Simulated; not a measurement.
Born–Oppenheimer molecular dynamics of H4OSi (6 atoms, charge 0, multiplicity 1). It starts at the highest image of a converged band. Of that band: Beside the main top the profile has a ripple of under 15 meV (maxima at images 1, 5), which may be a very shallow well or noise. Neighbouring images differ by up to 2.2 eV, so the band resolves the path poorly. A vibrational analysis at the climbing image gives one clearly imaginary mode, 2115i cm⁻¹: a first-order saddle point.

Level of theory: RHF/def2-TZVP.

| Property | Result |
| --- | --- |
| ensemble | NVE (velocity Verlet) |
| time step | 0.5 fs |
| steps asked | 200 |
| starting velocities drawn for | 100 K |
| seed | 3664 |

Frames 1 fs apart, positions in Å, forces in eV/Å.

Velocities at 40.0 fs (Å/ps):

```
Si -4.23 0.76 -7.94
O 5.70 -1.79 21.61
H 15.08 -24.26 -28.28
H 34.25 52.75 -25.47
H -3.67 -1.34 -23.53
H -18.10 -19.78 -44.61
```

```xyz
6
Properties=species:S:1:pos:R:3:forces:R:3 time_fs=40.0 energy_less_start_eV=-0.981 T=1995
Si 0.048 0.048 -0.599 0.76 -0.22 -0.48
O 0.942 0.048 1.796 0.18 2.95 0.15
H -0.006 -0.018 1.724 0.36 0.06 0.77
H 1.149 1.000 2.059 -0.71 -2.94 -0.75
H -0.694 1.273 -0.082 -0.28 -0.50 0.30
H -0.636 -1.135 0.087 -0.31 0.64 0.01
6
Properties=species:S:1:pos:R:3:forces:R:3 time_fs=41.0 energy_less_start_eV=-0.818 T=1685
Si 0.044 0.049 -0.607 0.84 -0.35 -0.65
O 0.948 0.047 1.818 0.92 3.69 0.11
H 0.010 -0.042 1.700 0.09 0.31 0.86
H 1.179 1.037 2.030 -1.23 -3.95 -0.79
H -0.700 1.269 -0.104 -0.35 -0.44 0.38
H -0.655 -1.152 0.042 -0.26 0.74 0.08
6
Properties=species:S:1:pos:R:3:forces:R:3 time_fs=42.0 energy_less_start_eV=-0.801 T=1651
Si 0.040 0.050 -0.615 0.90 -0.45 -0.81
O 0.954 0.049 1.839 1.21 3.29 -0.13
H 0.028 -0.063 1.684 -0.11 0.45 0.87
H 1.197 1.037 1.993 -1.37 -3.70 -0.53
H -0.708 1.261 -0.122 -0.41 -0.36 0.45
H -0.677 -1.162 -0.002 -0.22 0.77 0.15
6
Properties=species:S:1:pos:R:3:forces:R:3 time_fs=43.0 energy_less_start_eV=-0.903 T=1842
Si 0.036 0.050 -0.623 0.94 -0.51 -0.94
O 0.961 0.052 1.861 0.91 1.58 -0.45
H 0.044 -0.079 1.676 -0.17 0.49 0.84
H 1.203 1.002 1.951 -1.04 -2.05 -0.16
H -0.720 1.250 -0.137 -0.46 -0.27 0.50
H -0.702 -1.164 -0.044 -0.19 0.76 0.21
6
Properties=species:S:1:pos:R:3:forces:R:3 time_fs=44.0 energy_less_start_eV=-0.925 T=1880
Si 0.033 0.050 -0.632 0.94 -0.51 -1.03
O 0.969 0.056 1.882 -0.01 -1.77 -0.64
H 0.059 -0.091 1.676 -0.14 0.46 0.80
H 1.199 0.949 1.908 -0.16 1.33 0.10
H -0.737 1.236 -0.146 -0.47 -0.19 0.52
H -0.728 -1.159 -0.084 -0.17 0.68 0.25
6
Properties=species:S:1:pos:R:3:forces:R:3 time_fs=45.0 energy_less_start_eV=-0.795 T=1641
Si 0.030 0.050 -0.641 0.90 -0.45 -1.06
O 0.977 0.059 1.903 -0.96 -5.14 -0.35
H 0.072 -0.099 1.684 -0.16 0.38 0.75
H 1.194 0.909 1.865 0.82 4.79 -0.12
H -0.758 1.220 -0.150 -0.43 -0.14 0.50
H -0.755 -1.147 -0.122 -0.16 0.56 0.29
6
Properties=species:S:1:pos:R:3:forces:R:3 time_fs=46.0 energy_less_start_eV=-0.839 T=1724
Si 0.028 0.050 -0.651 0.80 -0.33 -1.03
O 0.984 0.059 1.924 -0.73 -4.43 -0.02
H 0.084 -0.103 1.699 -0.31 0.26 0.66
H 1.196 0.912 1.821 0.75 4.21 -0.36
H -0.784 1.203 -0.150 -0.36 -0.12 0.45
H -0.784 -1.130 -0.157 -0.16 0.40 0.30
6
Properties=species:S:1:pos:R:3:forces:R:3 time_fs=47.0 energy_less_start_eV=-0.974 T=1975
Si 0.026 0.050 -0.661 0.66 -0.16 -0.92
O 0.990 0.057 1.945 0.32 -0.57 -0.38
H 0.093 -0.104 1.720 -0.49 0.18 0.56
H 1.204 0.953 1.775 -0.10 0.44 0.09
H -0.812 1.185 -0.145 -0.24 -0.11 0.36
H -0.815 -1.109 -0.189 -0.15 0.22 0.29
6
Properties=species:S:1:pos:R:3:forces:R:3 time_fs=48.0 energy_less_start_eV=-0.915 T=1866
Si 0.024 0.050 -0.671 0.47 0.02 -0.78
O 0.997 0.054 1.966 0.95 2.41 -1.08
H 0.098 -0.103 1.747 -0.50 0.14 0.51
H 1.212 0.999 1.729 -0.71 -2.49 0.81
H -0.843 1.166 -0.137 -0.08 -0.12 0.26
H -0.847 -1.087 -0.219 -0.13 0.05 0.27
6
Properties=species:S:1:pos:R:3:forces:R:3 time_fs=49.0 energy_less_start_eV=-0.800 T=1649
Si 0.022 0.050 -0.682 0.24 0.17 -0.60
O 1.004 0.053 1.985 0.91 3.64 -1.64
H 0.097 -0.102 1.778 -0.27 0.13 0.53
H 1.213 1.022 1.690 -0.88 -3.70 1.34
H -0.875 1.145 -0.126 0.10 -0.13 0.15
H -0.881 -1.063 -0.246 -0.09 -0.11 0.23
6
Properties=species:S:1:pos:R:3:forces:R:3 time_fs=50.0 energy_less_start_eV=-0.802 T=1652
Si 0.020 0.050 -0.692 -0.03 0.28 -0.41
O 1.012 0.054 2.004 0.41 3.58 -1.91
H 0.094 -0.099 1.815 0.09 0.11 0.57
H 1.206 1.011 1.665 -0.73 -3.61 1.53
H -0.906 1.124 -0.114 0.27 -0.12 0.04
H -0.915 -1.041 -0.271 -0.02 -0.24 0.17
6
Properties=species:S:1:pos:R:3:forces:R:3 time_fs=51.0 energy_less_start_eV=-0.915 T=1866
Si 0.018 0.049 -0.703 -0.31 0.32 -0.22
O 1.020 0.057 2.022 -0.30 2.29 -1.65
H 0.092 -0.095 1.857 0.40 0.06 0.61
H 1.193 0.966 1.654 -0.30 -2.26 1.22
H -0.934 1.101 -0.101 0.44 -0.08 -0.05
H -0.949 -1.021 -0.294 0.08 -0.32 0.09
```

Of the whole run (100 fs, mean temperature of the second half 1784 K): The conserved energy stayed within 0.85 meV per atom of its start (net change -0.38 meV per atom), so the integration is sound. The system heated up, since it started high on the potential surface and ran downhill. A run of 0.1 ps of so small a system gives no equilibrium averages. The orbitals stay closed-shell, which can raise the energy where a bond breaks towards radicals; this wasn't checked here.

Run time: 61 s on 2 threads of Arm Neoverse V1, with other jobs on the host, peak memory 0.13 GiB.
